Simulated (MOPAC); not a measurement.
**BSiH4F (SMILES FB[SiH3]) at PM7**

What is the vertical ionisation energy of BSiH4F at PM7? 

The results are computed with MOPAC 23.2.5.

6 further runs of the same task are left out: 6 set aside as unsound or not needed.

## (1) The structure to begin with

BSiH4F: 7 atoms, total charge 0, spin state singlet. As SMILES, `FB[SiH3]`. Geometry: optimised at PM7.

Bond lengths: F1–B2 1.317 Å, B2–Si3 2.005 Å, B2–H4 1.194 Å, Si3–H5 1.454 Å, Si3–H6 1.454 Å, Si3–H7 1.453 Å. Angles: F1–B2–Si3 119.7°, F1–B2–H4 122.7°, Si3–B2–H4 117.6°, B2–Si3–H5 107.6°, B2–Si3–H6 107.6°, B2–Si3–H7 111.3°, H5–Si3–H6 110.3°, H5–Si3–H7 110.0°, H6–Si3–H7 110.0°.

## (2) The harmonic vibrations at PM7

File input.mop:

```
PM7 THERMO FORCE AUX(PRECISION=6) T=10M THREADS=1
PM7 frequencies

F     -1.393531 1    -1.560572 1     0.552987 1
B     -0.184177 1    -1.157487 1     0.221617 1
Si     0.146882 1     0.783854 1    -0.155876 1
H      0.743298 1    -1.903790 1     0.132810 1
H      0.643912 1     0.889300 1    -1.518509 1
H      1.152511 1     1.250380 1     0.785395 1
H     -1.070315 1     1.564627 1    -0.009565 1
```

Launch:

```sh
$ mopac input.mop
```

input.out:

```text
MOPAC v23.2.5
PM7 CALCULATION RESULTS
[...]
           Empirical Formula: H4 F B Si  =     7 atoms
      MOLECULAR POINT GROUP   :   Cs
[...]
 DIPOLE           X         Y         Z       TOTAL
 POINT-CHG.     2.086    -0.064     0.000     2.087
 HYBRID        -0.911    -0.212    -0.000     0.935
 SUM            1.175    -0.276     0.000     1.207
          GRADIENT NORM =   0.00510
[...]
          ZERO POINT ENERGY      24.018 KCAL/MOL
[...]
 FREQUENCY            44.65         Si3 -- H 5         +31.2% (725.4%)      0.0%
[...]
 FREQUENCY           238.76         B 2 -- Si3         +34.4% (190.9%)     10.3%
[...]
 FREQUENCY          2309.43         Si3 -- H 6         +49.9% ( 71.2%)     98.5%
[...]
 FREQUENCY          2309.45         Si3 -- H 7         +42.7% ( 65.8%)     99.1%
[...]
 FREQUENCY          2314.43         Si3 -- H 7         +57.9% ( 75.3%)     99.4%
[...]
 FREQUENCY          2605.55         B 2 -- H 4         +97.8% (100.0%)     99.9%
[...]
   TEMP. (K)   PARTITION FUNCTION   H.O.F.    ENTHALPY  HEAT CAPACITY ENTROPY
                                   KCAL/MOL   CAL/MOLE    CAL/K/MOL  CAL/K/MOL
 298.00  VIB.     0.1082D+02                  1479.1829    10.5886     9.6964
         ROT.     0.3322D+05                   888.2803     2.9808    23.6694
         INT.     0.3595D+06                  2367.4632    13.5694    33.3658
         TRA.     0.4711D+27                  1480.4672     4.9680    38.2872
         TOT.                      -63.455    3847.9304    18.5374    71.6530
 200.00  VIB.     0.4861D+01                   631.9215     6.6066     6.3017
         ROT.     0.1826D+05                   596.1613     2.9808    22.4807
[...]
           FORCE CONSTANT IN CARTESIAN COORDINATES (Millidynes/A)
    ATOM   CHEMICAL       X               Y               Z
   NUMBER   SYMBOL  FORCE CONSTANT  FORCE CONSTANT  FORCE CONSTANT
      1       F        6.336098        0.457753        0.101465
      2       B        7.601974        4.502805        0.944509
      3      Si        4.345614        4.086453        4.512525
      4       H        1.499462        2.698128        0.131549
      5       H        1.166525        0.249461        2.146485
      6       H        1.166474        0.249464        2.146533
      7       H        1.368934        1.949566        0.258620
[...]
 * JOB ENDED NORMALLY *
[...]
```

Wall time 0.1 s (1 thread of Arm Neoverse V1, shared host).

## (3) The doublet cation: the energy at PM7

File calc.mop:

```
DOUBLET UHF DISP 1SCF CHARGE=1 PM7 THREADS=1 AUX(PRECISION=6)
BFH4Si energy

F     -1.393531 +1    -1.560572 +1     0.552987 +1
B     -0.184177 +1    -1.157487 +1     0.221617 +1
Si     0.146882 +1     0.783854 +1    -0.155876 +1
H      0.743298 +1    -1.903790 +1     0.132810 +1
H      0.643912 +1     0.889300 +1    -1.518509 +1
H      1.152511 +1     1.250380 +1     0.785395 +1
H     -1.070315 +1     1.564627 +1    -0.009565 +1
```

Launch:

```sh
$ mopac calc.mop
```

calc.out:

```text
MOPAC v23.2.5
PM7 CALCULATION RESULTS
[...]
           Empirical Formula: H4 F B Si  =     7 atoms
      MOLECULAR POINT GROUP   :   Cs
[...]
     SCF FIELD WAS ACHIEVED
[...]
                              SUM =        167.68824 KCAL/MOL = FINAL HEAT OF FORMATION
          TOTAL ENERGY            =       -667.96613 EV
          ELECTRONIC ENERGY       =      -1342.41321 EV
          CORE-CORE REPULSION     =        674.44708 EV
          COSMO AREA              =        105.59 SQUARE ANGSTROMS
          COSMO VOLUME            =         92.52 CUBIC ANGSTROMS
          IONIZATION POTENTIAL    =         16.298102 EV
          ALPHA SOMO LUMO (EV)    =        -16.298 -6.479
          BETA  SOMO LUMO (EV)    =        -18.219 -9.722
          NO. OF ALPHA ELECTRONS  =          9
          NO. OF BETA  ELECTRONS  =          8
          MOLECULAR WEIGHT        =         61.9255         POINT GROUP:  Cs
[...]
                             CARTESIAN COORDINATES
   1    F       -1.393531000    -1.560572000     0.552987000
   2    B       -0.184177000    -1.157487000     0.221617000
   3   Si        0.146882000     0.783854000    -0.155876000
   4    H        0.743298000    -1.903790000     0.132810000
   5    H        0.643912000     0.889300000    -1.518509000
   6    H        1.152511000     1.250380000     0.785395000
   7    H       -1.070315000     1.564627000    -0.009565000
           Empirical Formula: H4 F B Si  =     7 atoms
      MOLECULAR POINT GROUP   :   Cs
[...]
              NET ATOMIC CHARGES AND DIPOLE CONTRIBUTIONS
  ATOM NO.   TYPE          CHARGE      No. of ELECS.   s-Pop       p-Pop       d-Pop
    1          F          -0.223218        7.2232     1.94383     5.27939
    2          B           0.684656        2.3153     0.90854     1.40681
    3         Si           0.158564        3.8414     0.98275     2.76794     0.09074
    4          H           0.127988        0.8720     0.87201
    5          H           0.081706        0.9183     0.91829
    6          H           0.081721        0.9183     0.91828
    7          H           0.088582        0.9114     0.91142
 DIPOLE           X         Y         Z       TOTAL
 POINT-CHG.     3.480     0.221    -0.806     3.579
 HYBRID        -1.001    -0.429     0.289     1.127
 SUM            2.479    -0.208    -0.517     2.541
[...]
                    (S**2)  =    0.755146
[...]
 * JOB ENDED NORMALLY *
[...]
```

Run time: 0.04 s. Hardware: 1 thread of Arm Neoverse V1, shared host.

## (4) Outcome

At PM7:

| quantity | value |
| --- | --- |
| run 2, PM7: heat of formation | -63.5 kcal/mol |
| run 2, PM7: lowest harmonic wavenumber | 45 cm⁻¹ |
| run 2, PM7: highest harmonic wavenumber | 2606 cm⁻¹ |
| run 2, PM7: zero-point energy | 100.5 kJ/mol |
| doublet cation: total energy | -24.54730 Eh |
| doublet cation: HOMO energy (over α and β) | -16.30 eV |
| doublet cation: LUMO energy (over α and β) | -9.72 eV |
| doublet cation: dispersion energy | -0.58 kJ/mol |
| doublet cation: heat of formation | 167.7 kcal/mol |
| doublet cation: ⟨S²⟩ | 0.755 |
| vertical ionisation energy (to the doublet cation) | 10.023 eV |

What this shows: Removing an electron at fixed nuclei costs 10.02 eV (967 kJ/mol). All 15 modes (run 2, PM7) are real, so the shape is a minimum at this level.
